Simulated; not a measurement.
C3H8OS can be A, `COCSC`, or B, `CCC(O)S`.

Computed with an electronic-structure code on PBE0-D4/def2-TZVP structures; ΔE is electronic, products minus reactants. CCSD(T)/CBS adds triple-zeta CCSD(T) − MP2 to the extrapolated MP2 energy (def2 sets, frozen cores). Functionals use def2-TZVPP. B3LYP here is the variant with VWN-RPA as its local correlation; programs differ in this. One conformer a species, not always the lowest.

Question: Which isomer does CCSD(T)/CBS put lower? Give the gap. (Best estimate.)

Answer: The calculation gave: B, by 54.9 kJ/mol.

Question: Give E(B) − E(A) in kJ/mol with HF/def2-TZVPP, ωB97M-V, B3LYP-D4, CCSD/def2-TZVPP, r2SCAN-D4, MP2/def2-TZVPP, B2PLYP. (An estimate is asked.)

Answer: Computed: HF/def2-TZVPP -45.3, ωB97M-V -50.8, B3LYP-D4 -42.6, CCSD/def2-TZVPP -54.5, r2SCAN-D4 -47.3, MP2/def2-TZVPP -56.2, B2PLYP -46.8. None reverses the order clearly.

Largest T1 diagnostic: 0.011.

In def2-TZVPP, CCSD(T) changes the Hartree–Fock value by −8.6 kJ/mol (the triples alone add +0.6 kJ/mol) and MP2 changes it by −10.9 kJ/mol. From PBE to PBE0 (25 % exact exchange), in def2-TZVPP and without D4, E(B) − E(A) moves by −4.6 kJ/mol.

Wall times of runs on species here (13 atoms): PBE0-D4/def2-TZVPP single point (2 runs), 3.2 to 3.5 s each; CCSD(T)/def2-TZVPP single point (2 runs), 3.5 to 4.4 min each. They ran on 4 threads of Arm Neoverse V1 or Arm Neoverse V2. The hosts were shared, so the times are rough. The program was a development build.
